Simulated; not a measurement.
Molecular dynamics of BFH$_{3}$N

The input (input.yaml):

```yaml
crystal:
  periodic: [false, false, false]
  atoms:
    - { symbol: B, position_ang: [0.371364, -0.336276, -0.165165] }
    - { symbol: "N", position_ang: [0.8023, 0.041554, 1.237654] }
    - { symbol: H, position_ang: [0.180471, 0.388755, 1.965519] }
    - { symbol: H, position_ang: [1.63878, -0.391399, 1.586896] }
    - { symbol: H, position_ang: [1.323199, 0.60649, 0.250955] }
    - { symbol: F, position_ang: [-0.965514, -0.309124, -0.253259] }
basis:
  gaussian: { orbitals: cc-pVDZ }
hamiltonian:
  xc: hf
md:
  timestep: 0.5
  n_steps: 200
  ensemble: nve
  temperature: 100.0
  initial_velocities: maxwell_boltzmann
  seed: 4165
```

Run as:

```bash
$ dft run input.yaml --threads 1 --pin off --max-ram 2048MiB --backend cpu --events-out ev --progress --plain --runs-dir out
```

It starts at the highest image of a converged band. Of that band: Neighbouring images differ by up to 4.2 eV, so the band resolves the path poorly. A vibrational analysis at the climbing image gives one clearly imaginary mode, 1998i cm⁻¹: a first-order saddle point.

Output, in part (one step line in 7, the closing report, with atoms numbered from 0):

```
md step     0: t =     0.00 fs  T =   100.0 K  F+E_penalty+E_count = -4904.50956439 eV  E_kin = 0.051704 eV  conserved = -4904.45786039 eV  (34 SCF iters)
md step     7: t =     3.50 fs  T =    48.2 K  F+E_penalty+E_count = -4904.48238641 eV  E_kin = 0.024921 eV  conserved = -4904.45746506 eV  (24 SCF iters)
md step    14: t =     7.00 fs  T =    42.1 K  F+E_penalty+E_count = -4904.47908341 eV  E_kin = 0.021745 eV  conserved = -4904.45733862 eV  (26 SCF iters)
md step    21: t =    10.50 fs  T =    99.7 K  F+E_penalty+E_count = -4904.50874331 eV  E_kin = 0.051535 eV  conserved = -4904.45720835 eV  (25 SCF iters)
md step    28: t =    14.00 fs  T =   983.3 K  F+E_penalty+E_count = -4904.96299412 eV  E_kin = 0.508384 eV  conserved = -4904.45460990 eV  (24 SCF iters)
md step    35: t =    17.50 fs  T =  5842.1 K  F+E_penalty+E_count = -4907.48332883 eV  E_kin = 3.020591 eV  conserved = -4904.46273769 eV  (23 SCF iters)
md step    42: t =    21.00 fs  T =  8039.4 K  F+E_penalty+E_count = -4908.62105122 eV  E_kin = 4.156675 eV  conserved = -4904.46437655 eV  (22 SCF iters)
md step    49: t =    24.50 fs  T =  5178.4 K  F+E_penalty+E_count = -4907.13583071 eV  E_kin = 2.677442 eV  conserved = -4904.45838865 eV  (22 SCF iters)
md step    56: t =    28.00 fs  T =  3388.2 K  F+E_penalty+E_count = -4906.21017755 eV  E_kin = 1.751830 eV  conserved = -4904.45834741 eV  (23 SCF iters)
md step    63: t =    31.50 fs  T =  3466.9 K  F+E_penalty+E_count = -4906.25256880 eV  E_kin = 1.792540 eV  conserved = -4904.46002843 eV  (24 SCF iters)
md step    70: t =    35.00 fs  T =  3939.3 K  F+E_penalty+E_count = -4906.48799755 eV  E_kin = 2.036781 eV  conserved = -4904.45121644 eV  (23 SCF iters)
md step    77: t =    38.50 fs  T =  5891.5 K  F+E_penalty+E_count = -4907.50815663 eV  E_kin = 3.046166 eV  conserved = -4904.46199069 eV  (23 SCF iters)
md step    84: t =    42.00 fs  T =  3912.8 K  F+E_penalty+E_count = -4906.48127785 eV  E_kin = 2.023059 eV  conserved = -4904.45821857 eV  (23 SCF iters)
md step    91: t =    45.50 fs  T =  3839.3 K  F+E_penalty+E_count = -4906.44261937 eV  E_kin = 1.985072 eV  conserved = -4904.45754704 eV  (22 SCF iters)
md step    98: t =    49.00 fs  T =  6140.3 K  F+E_penalty+E_count = -4907.64141374 eV  E_kin = 3.174767 eV  conserved = -4904.46664681 eV  (22 SCF iters)
md step   105: t =    52.50 fs  T =  3758.9 K  F+E_penalty+E_count = -4906.39878677 eV  E_kin = 1.943480 eV  conserved = -4904.45530661 eV  (23 SCF iters)
md step   112: t =    56.00 fs  T =  3105.9 K  F+E_penalty+E_count = -4906.06224175 eV  E_kin = 1.605889 eV  conserved = -4904.45635274 eV  (23 SCF iters)
md step   119: t =    59.50 fs  T =  5281.9 K  F+E_penalty+E_count = -4907.19110380 eV  E_kin = 2.730939 eV  conserved = -4904.46016518 eV  (23 SCF iters)
md step   126: t =    63.00 fs  T =  6954.3 K  F+E_penalty+E_count = -4908.05879432 eV  E_kin = 3.595637 eV  conserved = -4904.46315757 eV  (23 SCF iters)
md step   133: t =    66.50 fs  T =  6258.3 K  F+E_penalty+E_count = -4907.69775572 eV  E_kin = 3.235815 eV  conserved = -4904.46194027 eV  (23 SCF iters)
md step   140: t =    70.00 fs  T =  4697.5 K  F+E_penalty+E_count = -4906.88741093 eV  E_kin = 2.428805 eV  conserved = -4904.45860636 eV  (24 SCF iters)
md step   147: t =    73.50 fs  T =  3718.1 K  F+E_penalty+E_count = -4906.38141690 eV  E_kin = 1.922422 eV  conserved = -4904.45899537 eV  (25 SCF iters)
md step   154: t =    77.00 fs  T =  4268.5 K  F+E_penalty+E_count = -4906.66659422 eV  E_kin = 2.207001 eV  conserved = -4904.45959326 eV  (24 SCF iters)
md step   161: t =    80.50 fs  T =  4871.0 K  F+E_penalty+E_count = -4906.97785667 eV  E_kin = 2.518491 eV  conserved = -4904.45936586 eV  (23 SCF iters)
md step   168: t =    84.00 fs  T =  5814.4 K  F+E_penalty+E_count = -4907.46568312 eV  E_kin = 3.006292 eV  conserved = -4904.45939122 eV  (23 SCF iters)
md step   175: t =    87.50 fs  T =  6823.8 K  F+E_penalty+E_count = -4907.99451051 eV  E_kin = 3.528193 eV  conserved = -4904.46631756 eV  (23 SCF iters)
md step   182: t =    91.00 fs  T =  2411.5 K  F+E_penalty+E_count = -4905.70429277 eV  E_kin = 1.246853 eV  conserved = -4904.45743964 eV  (25 SCF iters)
md step   189: t =    94.50 fs  T =  2372.4 K  F+E_penalty+E_count = -4905.68275582 eV  E_kin = 1.226613 eV  conserved = -4904.45614247 eV  (25 SCF iters)
md step   196: t =    98.00 fs  T =  7282.5 K  F+E_penalty+E_count = -4908.23055732 eV  E_kin = 3.765324 eV  conserved = -4904.46523307 eV  (24 SCF iters)
md step   200: t =   100.00 fs  T =  7920.5 K  F+E_penalty+E_count = -4908.55822995 eV  E_kin = 4.095220 eV  conserved = -4904.46301045 eV  (26 SCF iters)
Total energy: -4908.55822995 eV, -180.3861878106 hartree
Atom 0 at     0.401157    -0.115702     0.000053 Å, force    -2.285889     1.063456    -2.426756 eV/Å
Atom 1 at     0.827490    -0.005669     1.322318 Å, force    -1.127331    -2.276787     4.564498 eV/Å
Atom 2 at     0.379282    -0.458860     2.190586 Å, force    -0.938537     0.912382    -3.076905 eV/Å
Atom 3 at     1.656219     0.094610     1.887024 Å, force     1.216819     0.847972    -2.346212 eV/Å
Atom 4 at     1.013982     0.233136    -1.049209 Å, force    -0.183836    -0.627657     1.612348 eV/Å
Atom 5 at    -0.996105    -0.360818    -0.368570 Å, force     3.318774     0.080633     1.673027 eV/Å
Dipole moment:     0.508679    -0.081996     0.578130 e Å
```

All steps were run. The conserved energy stayed within 2.4 meV per atom of its start (net change -0.86 meV per atom), so the integration is sound. The kinetic energy rose, since the run started high on the potential surface and went downhill. A run of 0.1 ps of so small a system gives no equilibrium averages. The orbitals stay closed-shell, which can raise the energy where a bond breaks towards radicals; this wasn't checked here.

Between its relaxed ends the band would form N2–H5 and break B1–N2, B1–H5. These pairs go: N2–H5 1.25 → 2.39 Å, B1–N2 1.52 → 1.39 Å, B1–H5 1.40 → 1.26 Å. In the last frame they stand as before the step (other bonds may differ from the relaxed reactants and products). These pairs come and go: their bonding changes 7 times, last at 61 of 100 fs, so the outcome isn't settled. It ends as one piece, BFH3N. Pairs count as bonded within 1.25 times the sum of covalent radii (0.12 Å more for H–H).

Last frame:

```xyz
6
Properties=species:S:1:pos:R:3
B 0.401 -0.116 0.000
N 0.828 -0.006 1.322
H 0.379 -0.459 2.191
H 1.656 0.095 1.887
H 1.014 0.233 -1.049
F -0.996 -0.361 -0.369
```

The run took 87 s on 1 thread of Arm Neoverse V1, with other jobs on the host, peak memory 0.086 GiB.
